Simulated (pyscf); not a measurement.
Thermochemistry of product channels of O=Mo(F)(F)(F)–F (SMILES [O]=[Mo]([F])([F])([F])[F]) + H• (SMILES [H]) on the doublet surface, in eV, from ωB97M-D3(BJ)/def2-TZVP energies (ideal gas, 1 atm, RRHO with modes under 100 cm⁻¹ raised to 100, one conformer, R ln 2 for chiral ones without a mode under 150 cm⁻¹). PySCF, gas phase, ωB97X-D3(BJ)/def2-SVP geometries.

```csv
products,ΔE,ΔH(298 K),ΔG(298 K),ΔG(1200 K)
[HO–Mo(F)(F)(F)–F]• (SMILES [OH][Mo]([F])([F])([F])[F]),-2.36,-2.12,-1.86,-1.02
O=MoH(F)(F)–F (SMILES [O]=[MoH]([F])([F])[F]) + F• (SMILES [F]),+2.17,+2.29,+2.20,+1.99
[O=Mo(F)(F)–F]• (SMILES [O]=[Mo]([F])([F])[F]) + HF (SMILES F),-1.68,-1.52,-1.74,-2.33
```

These are energies of the channels, which say nothing of barriers. The geometry of [O=Mo(F)(F)–F]• keeps one small imaginary mode (24i cm⁻¹), so it is not a confirmed minimum, and the free energies of the HF channel are less certain. Left out: orbital degeneracy and the spin-orbit lowering of F. Open-shell species with a d-block atom are single-reference here; other states, and whether the spin sits on metal or ligand, were not checked. Elements past Kr carry the def2 core potentials, without spin-orbit coupling.
